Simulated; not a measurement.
Cubic perovskite BaSnO3 was calculated with PBE+SOC (PAW).

The run printed, among other lines:

```
Crystal: 5 atoms, lattice volume = 71.359 Å³
Basis set: ecut = 520 eV, 1935 PW (Γ), exchange–correlation on 64×64×64 points (8 copies of the dense FFT grid, shifted against one another)
Bands: 52, of which v1, the nominal top of the filled ones, is band 42 counted from 1 (41 counted from 0)
Symmetry: 48 space group operations + 48 with time reversal
k-points: 35 of 512
Initial density: superposition of atomic densities (chi_scale 0.1, normalization cell, long waves kept (reshape's long-wave potential 0.00 eV rms))
Functional: x = pbe(κ = 0.804, μ = 0.2195149727645171), c = pbe(β = 0.06672455060314922)
spin=Noncollinear: Resta preconditioning applied to the charge; magnetization (m_x, m_y, m_z) channels mix plain (no charge-response kernel on spin).
SCF 1 converged in 10 iterations: F = -13686.386711 eV  dr2 = 2.08e-11
SCF converged after 10 iterations
Free energy (F): -13686.386711 eV
Internal energy: -13686.386711 eV  (E = F + TS)
E sigma→0 (E₀):  -13686.386711 eV
Fermi energy:    10.315556 eV
--- Forces (eV/Å), atoms counted from 1 ---
  atom   1  Ba    -0.00000000     0.00000000     0.00000000
  atom   2  Sn     0.00000000     0.00000000     0.00000000
  atom   3  O      0.00000000    -0.00000000    -0.00000000
  atom   4  O      0.00000000     0.00000000    -0.00000000
  atom   5  O      0.00000000     0.00000000    -0.00000000
--- Stress (GPa, compression-positive) ---
        2.851377       0.000000       0.000000
        0.000000       2.851377      -0.000000
        0.000000      -0.000000       2.851377
  P = ⅓ Tr σ = 2.8514 GPa (28.514 kbar)
```

Write an input file that produces this run.

One answer among several that fit: 
Input:
```yaml
crystal:
  lattice:
    - [4.1477936353, 0.0, 0.0]
    - [0.0, 4.1477936353, 0.0]
    - [0.0, 0.0, 4.1477936353]
  atoms:
    - { symbol: Ba, position: [0.0, 0.0, 0.0] }
    - { symbol: Sn, position: [0.5, 0.5, 0.5] }
    - { symbol: O, position: [0.5, 0.0, 0.5] }
    - { symbol: O, position: [0.0, 0.5, 0.5] }
    - { symbol: O, position: [0.5, 0.5, 0.0] }
basis:
  ecutwfc: 520
  ecutrho_ratio: 4
  xc_grid: 2
kpoints:
  mp_grid: { grid: [8, 8, 8] }
hamiltonian:
  xc: pbe
  dispersion: none
  pseudopotentials: { kind: paw }
scf:
  occupations: { method: fermi_dirac, width: 0.01 }
  convergence: { dr2_threshold: 0.0000000005 }
output:
  forces: true
  stress: true
  eigenvalues: true
magnetization:
  noncollinear: true
  spin_orbit: true
```

The cell is one volume of an energy–volume scan, off the minimum.

The run is a single point: cell and atoms were held fixed in the cubic structure, where symmetry makes the forces zero.
